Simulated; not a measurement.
System: rock-salt YN. Method: PBE+SOC (plane waves, PAW).

Numerical settings: plane-wave cutoff 520 eV, 12×12×12 k mesh, Fermi–Dirac smearing 0.01 eV, PAW data made under PBE.

The cell has the measured lattice: a = 4.877 Å, b = 4.877 Å, c = 4.877 Å, α = 90.00°, β = 90.00°, γ = 90.00°.

Problem. Give the computed band gap, smallest direct gap on the k points sampled and direct gap at Γ.

Solution. 
- band gap: 0.16 eV (indirect)
- smallest direct gap on the k points sampled: 0.52 eV
- direct gap at Γ: 3.12 eV

Note: cell and atoms aren't relaxed at this level (pressure 2.9 GPa).

The computed numbers hold no vibrational or temperature effects.

The result took around 24 core-seconds (rough).
